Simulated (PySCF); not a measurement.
Bonds broken one at a time in the series ethynyl-X. Gas-phase values, no solvent. One relaxed conformer stands for each flexible species; it need not be the lowest. Strings in code marks are SMILES.

The four lowest singlet excitations (Tamm–Dancoff). Level of theory: PBE-D3(BJ)/def2-TZVP (PySCF 2.14.0). Excitations are Tamm–Dancoff values on a coarser integration grid. The basis has no diffuse functions, so Rydberg states are missing or too high.

```
state  energy (eV)  wavelength (nm)  oscillator strength
-----  -----------  ---------------  -------------------
S1            3.41              364                0.000
S2            4.43              280                0.000
S3            5.60              221                0.055
S4            5.87              211                0.079
```

Q: Name which member gives these states.
(A) `C#CN(C)C`
(B) `C#CC=C`
(C) `C#CCC`
(D) `C#CC=O`

A: D, `C#CC=O`
